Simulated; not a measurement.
Cost and result for the atomization energy of `CC1(F)C=C1` (10 atoms, 10 bonds).

Cartesian coordinates in Å:
```
C -0.007 1.268 0.289
C 0.276 -0.202 0.231
F 1.274 -0.497 1.165
C 0.226 -1.058 -0.954
C -0.684 -1.269 -0.049
H 0.896 1.839 0.060
H -0.340 1.552 1.290
H -0.782 1.535 -0.429
H 0.672 -1.329 -1.897
H -1.531 -1.841 0.294
```

The species carries charge 0 and has multiplicity 1. All single points use the PBE0-D4/def2-TZVP geometry. Program: an electronic-structure code. All runs use 2 threads of an Arm Neoverse V1 on a shared host. Times are those of one run each, without the atoms' runs, and a repeat can differ threefold. Electronic energies, without spin–orbit coupling; frozen cores. CCSD(T)/CBS adds CCSD(T) − MP2 in def2-TZVPP to the MP2 limit, and its time is that of the two runs behind it. T1 = 0.011. B3LYP takes the VWN-RPA correlation (the form of Gaussian; ORCA's B3LYP/G). HSE06 is the plane-wave form, built on full-range PBE exchange.

CCSD(T)/CBS is a level of theory with its own doubt, some kJ/mol a heavy atom from the limit and from the frozen cores, so smaller differences don't rank the functionals.

```csv
level,functions,wall time,atomization (kcal/mol),difference from CCSD(T)/CBS,per bond
BLYP-D4/def2-TZVPP,225,2.9 s,996.4,3.1,0.3
PBE-D4/def2-TZVPP (with forces),225,3.6 s,1031.2,37.9,3.8
PBE0-D4/def2-TZVPP,225,4 s,1008.6,15.3,1.5
HSE06-D4/def2-TZVPP,225,4.3 s,1009.4,16.1,1.6
CAM-B3LYP-D4/def2-TZVPP,225,4.8 s,1000.3,7.0,0.7
CCSD(T)/def2-SVP,95,7 s,954.8,-38.5,-3.9
B3LYP-D4/def2-TZVPP (with forces),225,7 s,995.0,1.7,0.2
r2SCAN-D4/def2-TZVPP (with forces),225,7.5 s,1001.4,8.1,0.8
B97M-V/def2-TZVPP,225,14 s,999.3,6.0,0.6
ωB97M-V/def2-TZVPP (with forces),225,17 s,999.3,6.0,0.6
MP2/def2-QZVPP,435,33 s,1008.0,14.7,1.5
CCSD(T)/def2-TZVPP,225,3.2 min,968.6,-24.7,-2.5
CCSD(T)/CBS(def2),–,3.7 min,993.3,0.0,0.0
```

At CCSD(T), def2-SVP lies −38.5 kcal/mol from the extrapolated value and def2-TZVPP −24.7 kcal/mol: correlation converges slowly with the basis, and small sets miss more of it in the bonded molecule than in its fragments. From PBE to PBE0 (25 % exact exchange), in def2-TZVPP and without D4, the atomization energy moves by −21.9 kcal/mol: exact exchange takes away binding that semilocal exchange gives to molecules. In def2-TZVPP, CCSD(T) changes the Hartree–Fock value by +247.2 kcal/mol (the triples alone add +17.1 kcal/mol) and MP2 changes it by +272.0 kcal/mol; breaking electron pairs costs correlation energy, which Hartree–Fock lacks.
